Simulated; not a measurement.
Input for the program: R-wB97X-V/def2-TZVPPD on H2O (SMILES O) with ghost functions, monomers drawn apart or pushed together. Files ending in .json are basis or fitting sets from the Basis Set Exchange.

Input:
```yaml
crystal:
  periodic: [false, false, false]
  atoms:
    - {symbol: O, position_ang: [0.29478736, 0.17987297, 3.67789194]}
    - {symbol: H, position_ang: [1.03956817, -0.43755075, 3.65181085]}
    - {symbol: H, position_ang: [-0.45317357, -0.29801862, 4.06358099]}
basis:
  gaussian:
    orbitals: def2-TZVPPD.json
    ghost_atoms:
      - {symbol: B, position_ang: [-0.32077891, 0.54307438, 1.32237923]}
      - {symbol: F, position_ang: [-0.58585563, -0.69212587, 0.77599864]}
      - {symbol: H, position_ang: [0.71386174, 1.04776723, 0.98142700]}
      - {symbol: H, position_ang: [-1.28113066, 1.23265026, 1.53135889]}
hamiltonian:
  xc: {name: wB97X-V}
scf: {lower_state_search: off}
```

The head of its log:

```
WARN dft: RAYON_NUM_THREADS=1 ignored (pool sized by the plan → 1); use --threads N
Functional definition: wB97X-V
these checks for a lower state are left out or cut short: stability, starts, cluster_reference, orbital_swaps, neighbouring_geometries, increment
integrals: 0.09 GiB planned
739 factors; their error is unknown
integrals: 0.12 GiB planned
267 factors; integrals over basis functions are off by at most 3.4e-5 eV
mean field: 0.79 GiB planned
mean field evaluation 1: about -2076.8900 eV, gradient 4.4e1 eV
mean field evaluation 2: about -2076.3584 eV, gradient 4.9e1 eV
```

Question: Predict the final total energy.

Answer: -76.4369 hartree.
